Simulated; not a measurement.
Cost and result for the atomization energy of `C/C(F)=C\F` (9 atoms, 8 bonds).

Z-matrix (Å, degrees):
```
C
C 1 1.476
H 1 1.093 2 110.3
H 1 1.089 2 110.3 3 -120.5
H 1 1.093 2 110.4 3 119.0
F 2 1.346 1 114.4 3 -59.5
C 2 1.323 1 128.4 3 120.5
F 7 1.339 2 120.9 1 0.0
H 7 1.082 2 124.5 1 -180.0
```

The species carries charge 0 and has multiplicity 1. The geometry is a stationary point of PBE0-D4/def2-TZVP. Program: an electronic-structure code. All runs use 2 threads of a server CPU on a shared host. Times are those of one run each, without the atoms' runs, and a repeat can differ threefold. Electronic energies, without spin–orbit coupling; frozen cores. CCSD(T)/CBS adds CCSD(T) − MP2 in def2-TZVPP to the MP2 limit, and its time is that of the two runs behind it. T1 = 0.012. B3LYP takes the VWN-RPA correlation (the form of Gaussian; ORCA's B3LYP/G).

CCSD(T)/CBS is a level of theory with its own doubt, some kJ/mol a heavy atom from the limit and from the frozen cores, so smaller differences don't rank the functionals.

```tsv
level	functions	wall time
BLYP-D4/def2-TZVPP	211	1.8 s
BHLYP-D4/def2-TZVPP	211	2.6 s
CAM-B3LYP-D4/def2-TZVPP	211	2.7 s
B3LYP-D4/def2-TZVPP (with forces)	211	3.6 s
r2SCANh-D4/def2-TZVPP	211	3.8 s
PBE-QIDH/def2-TZVPP	211	4.6 s
B2PLYP/def2-TZVPP	211	4.8 s
CCSD(T)/def2-SVP	90	4.8 s
B97M-V/def2-TZVPP	211	6.5 s
ωB97M-V/def2-TZVPP (with forces)	211	8 s
MP2/def2-QZVPP	405	19 s
CCSD(T)/def2-TZVPP	211	100 s
CCSD(T)/CBS(def2)	–	2 min
```

**Question.** What atomization energy does each give, and how far from CCSD(T)/CBS? (Best estimate.)

**Answer.** Computed: 
```csv
level,atomization (kcal/mol),difference from CCSD(T)/CBS,per bond
BLYP-D4/def2-TZVPP,881.6,6.4,0.8
BHLYP-D4/def2-TZVPP,842.3,-32.9,-4.1
CAM-B3LYP-D4/def2-TZVPP,883.0,7.8,1.0
B3LYP-D4/def2-TZVPP (with forces),877.1,1.9,0.2
r2SCANh-D4/def2-TZVPP,874.0,-1.2,-0.2
PBE-QIDH/def2-TZVPP,873.4,-1.8,-0.2
B2PLYP/def2-TZVPP,869.2,-6.0,-0.7
CCSD(T)/def2-SVP,838.7,-36.5,-4.6
B97M-V/def2-TZVPP,878.6,3.4,0.4
ωB97M-V/def2-TZVPP (with forces),879.8,4.6,0.6
MP2/def2-QZVPP,888.5,13.3,1.7
CCSD(T)/def2-TZVPP,853.6,-21.6,-2.7
CCSD(T)/CBS(def2),875.2,0.0,0.0
```

In def2-TZVPP, CCSD(T) changes the Hartree–Fock value by +222.0 kcal/mol (the triples alone add +15.1 kcal/mol) and MP2 changes it by +244.2 kcal/mol; breaking electron pairs costs correlation energy, which Hartree–Fock lacks. From BLYP to BHLYP (50 % exact exchange), in def2-TZVPP and without D4, the atomization energy moves by −35.5 kcal/mol: exact exchange takes away binding that semilocal exchange gives to molecules. At CCSD(T), def2-SVP lies −36.5 kcal/mol from the extrapolated value and def2-TZVPP −21.6 kcal/mol: correlation converges slowly with the basis, and small sets miss more of it in the bonded molecule than in its fragments.
